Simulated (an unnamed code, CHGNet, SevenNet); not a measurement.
HgI2 (P4₂/nmc, No. 137): properties by level of theory

| level (code) | equilibrium lattice constant a (Å) | c axis length (Å) |
|---|---|---|
| CHGNet 0.3.0 | 4.516 | 13.756 |
| CHGNet-r²SCAN | 4.330 | 13.772 |
| SevenNet-l3i5 | 4.496 | 14.101 |
| LDA (unnamed code) | 4.340 | 11.849 |
| r²SCAN (unnamed code) | 4.450 | 12.996 |

Caveats: the layered structure is the same as in the first-principles rows, but the cell is longer along the stacking axis c (CHGNet 0.3.0, CHGNet-r²SCAN, SevenNet-l3i5); the relaxation could not lower the start's symmetry, so the cell can be a saddle point above a distorted one (CHGNet 0.3.0, CHGNet-r²SCAN, SevenNet-l3i5). The unnamed code's density-functional and Hartree–Fock values are scalar-relativistic unless marked +SOC, with PAW data made under PBE.

The unnamed code is a first-principles code.
